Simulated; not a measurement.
Spectroscopic constants of HCl, closed-shell singlet (the spin of the measured ground state).

D_e counts from the fitted minimum to each atom's lowest state at the same level, without counterpoise. The singlet is restricted.

Cores are frozen in the correlated methods. CBS(a, b) extrapolates the correlation energy as X⁻³ and adds the Hartree–Fock energy of set b.

Run with an electronic-structure code.

PBE/def2-TZVPP gives 106.29 kcal/mol for the bond energy D_e.

Task: Where do these levels fall relative to PBE: r2SCAN/def2-TZVPP, PBE0/def2-TZVPP, wB97M-V/def2-TZVPP, B2PLYP/def2-TZVPP, CCSD(T)/CBS(def2-TZVPP, def2-QZVPP).

Result: r2SCAN/def2-TZVPP -0.24; PBE0/def2-TZVPP -1.50; wB97M-V/def2-TZVPP 0.92; B2PLYP/def2-TZVPP -1.63; CCSD(T)/CBS(def2-TZVPP, def2-QZVPP) 1.11 kcal/mol. 2 of 5 lie above PBE; the widest gap is to B2PLYP/def2-TZVPP. Against measured D0 [from 0 K enthalpies of formation in NIST CCCBDB] plus the zero-point energy at CCSD(T)/CBS(aug-cc-pV(Q+d)Z, aug-cc-pV(5+d)Z); spin–orbit terms not removed, 106.48 kcal/mol, PBE is off by -0.18 kcal/mol.
